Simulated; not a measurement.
The input, for the program:

```yaml
crystal:
  periodic: [false, false, false]
  atoms:
    - {symbol: Si, position_ang: [0.000000, 0.000000, 1.249328]}
    - {symbol: Al, position_ang: [0.000000, 0.000000, -1.159384]}
    - {symbol: H, position_ang: [0.000000, 1.405470, -1.888034]}
    - {symbol: H, position_ang: [0.000000, -1.405470, -1.888034]}
basis:
  gaussian: {orbitals: pcseg-2}
magnetization: {spin_polarized: false, initial_magnetization: 1}
hamiltonian: {xc: pbe0}
correlation: {method: fic_mrcisd_q, electrons: outside_noble_gas, active_space: {window: {electrons: 3, orbitals: 3}}}
accuracy: high
```

```sh
$ dft run in.yaml --threads 1 --pin off --events-out ev --progress --plain --max-ram 2393MiB
```

Q: One thing in this input was set wrong on purpose, beside settings that are merely unusual. What is the gravest fault, and what does the program do?

A: Active space on a functional. How the run ends: refused.
```
Error: invalid value for `correlation.active_space`: it starts from restricted Hartree–Fock orbitals; set hamiltonian.xc: hf without magnetization.spin_polarized
```

The run behind this (4 atoms in its input) lasted 0.03 s of wall time on one thread of Arm Neoverse V1. The host was shared with other jobs. The program was a development build.
